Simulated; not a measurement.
Species: C4H9O, charge 0, multiplicity 2. It need not be the lowest isomer of its formula. SMILES: [CH2]C(C)CO
Geometry from a B3LYP-D3(BJ)/def2-TZVP optimisation:
```xyz
14

C     -1.6272    -0.8747    -0.4395
C     -0.5735     0.0080     0.1269
C     -0.5365     1.3809    -0.5484
C      0.7890    -0.6817     0.0801
O      1.7196     0.1020     0.8221
H     -1.6222    -1.9399    -0.2472
H     -2.4831    -0.4570    -0.9512
H     -0.7846     0.1682     1.1982
H     -0.3195     1.2771    -1.6145
H      0.2322     2.0090    -0.1007
H     -1.4985     1.8866    -0.4483
H      0.7036    -1.6874     0.5096
H      1.1085    -0.7842    -0.9648
H      2.5958    -0.2835     0.7276
```
Charge 0, spin multiplicity 2.


Property: enthalpy of formation at 298 K (from the atomisation energy, B3LYP-D3(BJ)/def2-TZVP harmonic zero-point and thermal terms from the program, and the atoms' enthalpies of formation in the G2/97 table; no spin-orbit terms, and no core term in the frozen-core levels), in kcal/mol. Correlated levels leave the core frozen unless marked. UHF or UKS for open shells. Spin-orbit coupling is left out. No relativistic terms. The coupled-cluster limit lacks core correlation, which all-electron functionals hold. Basis-set limits of correlation are two-point, X^-3; Hartree-Fock from the larger set.

```tsv
level	program	enthalpy of formation at 298 K (kcal/mol)
SVWN5/def2-TZVPD	unnamed code	-200.4
B3LYP-D3(BJ)/def2-TZVPD	unnamed code + dftd3	-18.1
PBE0/STO-3G	unnamed code	-234.4
r2SCAN0/def2-TZVPD	unnamed code	-5.4
HSE06-D3(BJ)/def2-TZVPD	unnamed code + dftd3	-25.0
LC-wPBE-D3(BJ)/def2-TZVPD	unnamed code + dftd3	-22.7
B2GP-PLYP-D3(BJ)/def2-TZVPD	unnamed code + dftd3	-0.5
```

Problem. Predict the CCSD(T)/CBS(cc-pVTZ,cc-pVQZ) result.

Solution. -15.9 kcal/mol, so B2GP-PLYP-D3(BJ)/def2-TZVPD differs from it by 15.4 kcal/mol.
